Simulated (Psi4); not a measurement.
# NO2F (nitryl fluoride): BHLYP/cc-pVTZ

Aim: the energy change on altering one bond length of NO2F (nitryl fluoride) at BHLYP/cc-pVTZ, from 2 runs. 

The results are computed with Psi4 1.11.

## 1. The molecule

NO2F: 4 atoms, total charge 0, spin state singlet. SMILES: `O=[N+]([O-])F`. The shape is that of a PBE0-D4/def2-TZVP optimisation.

Bond lengths: O1–N2 1.170 Å, N2–O3 1.170 Å, N2–F4 1.442 Å. Angles: O1–N2–O3 135.6°, O1–N2–F4 112.2°, O3–N2–F4 112.2°.

## 2. Energy and forces at BHLYP/cc-pVTZ

calc.py reads:

```python
import psi4

psi4.set_memory(1600000000)
psi4.set_num_threads(1)
psi4.set_output_file('run.log', False)

molecule = psi4.geometry("""
O      0.188290     0.469930     1.120250
N      0.079720    -0.071800     0.089140
O      0.476580    -1.068680    -0.376880
F     -0.744590     0.670550    -0.832510
symmetry c1
no_reorient
no_com
""")

psi4.set_options({
    'basis': 'cc-pVTZ',
    'puream': True,
    'e_convergence': 1e-09,
    'd_convergence': 1e-08,
    'scf_type': 'pk',
    'dft_radial_points': 99,
    'dft_spherical_points': 590,
})

energy_value, wavefunction = psi4.gradient("bhhlyp", return_wfn=True)
psi4.oeprop(wavefunction, "MAYER_INDICES", "LOWDIN_CHARGES", "MULLIKEN_CHARGES")
print('gradient / Eh bohr^-1')
print(energy_value.np.round(6))
print(f'energy = {wavefunction.energy():.10f} Eh')
```

Started as:

```bash
python calc.py
```

run.log:

```text
[...]
  Running in c1 symmetry.
[...]
  Nuclear repulsion =  124.476506262533732
[...]
  Multiplicity = 1
[...]
  Nalpha       = 16
  Nbeta        = 16
[...]
    Number of basis functions: 120
[...]
   @RKS iter   1:  -304.66733149930053   -6.13474e-02   6.26998e-03 DIIS/ADIIS
[...]
   @RKS iter  12:  -304.84489086717167   -8.98126e-12   2.57724e-09 DIIS
[...]
    Orbital Energies [Eh]
    ---------------------
    Doubly Occupied:
       1A    -25.368286     2A    -19.804053     3A    -19.804022
       4A    -15.183195     5A     -1.527016     6A     -1.370954
       7A     -1.323843     8A     -0.825145     9A     -0.730752
      10A     -0.725553    11A     -0.691125    12A     -0.569611
      13A     -0.547630    14A     -0.486675    15A     -0.457834
      16A     -0.452209
[...]
  @RKS Final Energy:  -304.84489086717167
   => Energetics <=
    Nuclear Repulsion Energy =            124.4765062625337322
    One-Electron Energy =                -666.0900147520210339
    Two-Electron Energy =                 254.5741746187700869
    DFT Exchange-Correlation Energy =     -17.8055569964544098
    Empirical Dispersion Energy =           0.0000000000000000
    VV10 Nonlocal Energy =                  0.0000000000000000
    Total Energy =                       -304.8448908671716708
[...]
 Multipole Moments:
 ------------------------------------------------------------------------------------
     Multipole            Electronic (a.u.)      Nuclear  (a.u.)        Total (a.u.)
 ------------------------------------------------------------------------------------
 L = 1.  Multiply by 2.5417464519 to convert [e a0] to [Debye]
 Dipole X            :          1.6075081           -1.5577201            0.0497879
 Dipole Y            :         -1.4476859            1.4028382           -0.0448477
 Dipole Z            :          1.7973378           -1.7416661            0.0556718
 Magnitude           :                                                    0.0871178
[...]
  -Total Gradient:
     Atom            X                  Y                   Z
    ------   -----------------  -----------------  -----------------
       1        0.001731880791     0.009462247393     0.017611000253
       2        0.002439879519    -0.002203767736     0.002731574951
       3        0.006698766347    -0.017049176270    -0.008187061266
       4       -0.010868607775     0.009788969829    -0.012153368256
[...]
  Mulliken Charges: (a.u.)
   Center  Symbol    Alpha    Beta     Spin     Total
       1     O     4.08889  4.08889  0.00000 -0.17778
       2     N     3.22520  3.22520  0.00000  0.54960
       3     O     4.08889  4.08889  0.00000 -0.17778
       4     F     4.59702  4.59702  0.00000 -0.19404
   Total alpha = 16.00000, Total beta = 16.00000, Total charge = -0.00000
  Lowdin Charges: (a.u.)
   Center  Symbol    Alpha    Beta     Spin     Total
       1     O     3.95483  3.95483  0.00000  0.09035
       2     N     3.58739  3.58739  0.00000 -0.17479
[...]
```

The script printed:

```text
gradient / Eh bohr^-1
[[ 0.001732  0.009462  0.017611]
 [ 0.00244  -0.002204  0.002732]
 [ 0.006699 -0.017049 -0.008187]
 [-0.010869  0.009789 -0.012153]]
energy = -304.8448908672 Eh
```

Run time: 29 s. Hardware: 1 thread of AMD EPYC 7R43 (Zen 3), shared host; peak memory 0.74 GiB.

## 3. The distorted shape: a single-point energy at BHLYP/cc-pVTZ

input.inp reads:

```
memory 1600 mb

molecule {
  0 1
  O      0.311961     0.358556     1.258525
  N      0.203391    -0.183174     0.227415
  O      0.600251    -1.180054    -0.238605
  F     -0.744590     0.670550    -0.832510
  symmetry c1
  no_reorient
  no_com
}

set basis cc-pVTZ
set reference rks
set puream true
set e_convergence 1e-09
set d_convergence 1e-08
set scf_type pk
set dft_radial_points 99
set dft_spherical_points 590

E, wfn = energy('bhhlyp', return_wfn=True)
oeprop(wfn, 'MULLIKEN_CHARGES', 'WIBERG_LOWDIN_INDICES', 'DIPOLE')
```

Started as:

```bash
psi4 -n 1 input.inp input.out
```

input.out:

```text
[...]
  Running in c1 symmetry.
[...]
  Nuclear repulsion =  118.641498230217323
[...]
  Multiplicity = 1
[...]
  Nalpha       = 16
  Nbeta        = 16
[...]
    Number of basis functions: 120
[...]
   @RKS iter   1:  -304.63868470994510   -2.68667e-01   6.25108e-03 ADIIS/DIIS
[...]
   @RKS iter  12:  -304.82543005964430   -1.25624e-11   6.46978e-09 DIIS
[...]
    Orbital Energies [Eh]
    ---------------------
    Doubly Occupied:
       1A    -25.318193     2A    -19.835953     3A    -19.835919
       4A    -15.187887     5A     -1.512692     6A     -1.340097
       7A     -1.311270     8A     -0.815805     9A     -0.729962
      10A     -0.721929    11A     -0.704373    12A     -0.524054
      13A     -0.505350    14A     -0.479885    15A     -0.471056
      16A     -0.467562
[...]
  @RKS Final Energy:  -304.82543005964430
   => Energetics <=
    Nuclear Repulsion Energy =            118.6414982302173229
    One-Electron Energy =                -654.6218103048545345
    Two-Electron Energy =                 248.9181745462076094
    DFT Exchange-Correlation Energy =     -17.7632925312146597
    Empirical Dispersion Energy =           0.0000000000000000
    VV10 Nonlocal Energy =                  0.0000000000000000
    Total Energy =                       -304.8254300596443045
[...]
 Multipole Moments:
 ------------------------------------------------------------------------------------
     Multipole            Electronic (a.u.)      Nuclear  (a.u.)        Total (a.u.)
 ------------------------------------------------------------------------------------
 L = 1.  Multiply by 2.5417464519 to convert [e a0] to [Debye]
 Dipole X            :         -3.4830003            3.8174792            0.3344789
 Dipole Y            :          3.1366587           -3.4378880           -0.3012293
 Dipole Z            :         -3.8942990            4.2682772            0.3739781
 Magnitude           :                                                    0.5852135
[...]
  Mulliken Charges: (a.u.)
   Center  Symbol    Alpha    Beta     Spin     Total
       1     O     4.06164  4.06164  0.00000 -0.12328
       2     N     3.22956  3.22956  0.00000  0.54088
       3     O     4.06164  4.06164  0.00000 -0.12327
       4     F     4.64717  4.64717  0.00000 -0.29433
   Total alpha = 16.00000, Total beta = 16.00000, Total charge =  0.00000
  Wiberg Bond Indices using Orthogonal Lowdin Orbitals:
[...]
```

Wall time 16 s (1 thread of AMD EPYC 7R43 (Zen 3), shared host); peak memory 0.73 GiB.

## 4. Outcome

Level: BHLYP/cc-pVTZ.

```
                                                         quantity          value
                                        first shape: total energy  -304.84489 Eh
                                       first shape: dipole moment         0.22 D
                                         first shape: HOMO energy      -12.31 eV
                                         first shape: LUMO energy       -1.29 eV
                                       first shape: HOMO–LUMO gap       11.01 eV
                            first shape: largest force on an atom     1.032 eV/Å
                                    distorted shape: total energy  -304.82543 Eh
                                   distorted shape: dipole moment         1.49 D
                                     distorted shape: HOMO energy      -12.72 eV
                                     distorted shape: LUMO energy       -1.99 eV
                                   distorted shape: HOMO–LUMO gap       10.74 eV
energy change with the N2–F4 bond stretched from 1.442 to 1.659 Å       0.530 eV
```

What this shows: With the N2–F4 bond stretched from 1.442 to 1.659 Å the energy rises by 0.53 eV (51.1 kJ/mol). The first shape isn't relaxed at this level, so the change isn't measured from a minimum. The largest force (first shape) is 1.03 eV/Å: the shape isn't a stationary point for this species at this level.
